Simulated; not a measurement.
A nudged elastic band was laid between two geometries of H5NSi (7 atoms, charge 0, multiplicity 1).

All numbers below come from RKS BLYP-D4/def2-SVP.

| Property | Result |
| --- | --- |
| movable images | 5 |
| climbing image | yes |
| spring | 5.0 eV/Å² |
| optimiser | quadratic models (default) |
| start path | through a guess of the saddle point |
| force threshold | 0.03 eV/Å |
| iteration limit | 60 |
| end points | relaxed |

Initial state:

```xyz
7
Properties=species:S:1:pos:R:3
Si 0.170 0.065 0.109
H 0.158 0.062 1.622
H 1.609 0.112 -0.316
N -0.667 1.377 -0.696
H -1.689 1.406 -0.626
H -0.292 2.325 -0.585
H -0.466 -1.218 -0.340
```

Final state:

```xyz
7
Properties=species:S:1:pos:R:3
Si 0.082 0.145 -1.194
H 1.196 -0.463 1.763
H 1.788 -0.196 1.353
N -0.940 1.514 -0.863
H -1.792 1.528 -0.291
H -0.728 2.446 -1.231
H -0.783 -0.844 -0.369
```

Question: What changes between the two ends?

Answer: Bonds broken: Si1–H2, Si1–H3. Bonds formed: H2–H3. H5NSi becomes H2 + H3NSi.

Question: Give the energies along the band, and the barrier.

Answer: It converged. The highest image is number 3 of 0 to 6, 2.46 eV above the first end and 0.97 eV above the last; the last end lies 1.49 eV above the first. Neighbouring images differ by up to 1.7 eV, so the band resolves the path poorly. A vibrational analysis at the climbing image gives one clearly imaginary mode, 1187i cm⁻¹: a first-order saddle point. The orbitals stay closed-shell, which can raise the energy where a bond breaks towards radicals; this wasn't checked here.

```
image  path coordinate (Å)  energy (eV)  Si1–H2 (Å)  Si1–H3 (Å)  H2–H3 (Å)
    0                 0.00         0.00        1.51        1.50       2.42
    1                 0.67         0.03        1.51        1.50       2.42
    2                 1.35         0.81        1.50        1.47       1.87
    3                 2.02         2.46        1.76        1.54       1.21
    4                 2.66         1.68        2.26        2.08       0.79
    5                 3.30         1.51        2.83        2.69       0.77
    6                 3.94         1.49        3.22        3.08       0.77
```

Question: What is the geometry of the highest image?

Answer: 
```xyz
7
Properties=species:S:1:pos:R:3
Si 0.325 0.092 -0.494
H 0.379 -0.152 1.250
H 1.378 0.128 0.635
N -0.774 1.431 -0.634
H -1.615 1.570 -0.071
H -0.482 2.285 -1.109
H -0.387 -1.225 -0.408
```

The band took 16 iterations and of the order of 90 core-seconds.

Run time: 89 s on 1 thread of Arm Neoverse V1, on a shared host, peak memory 0.096 GiB.
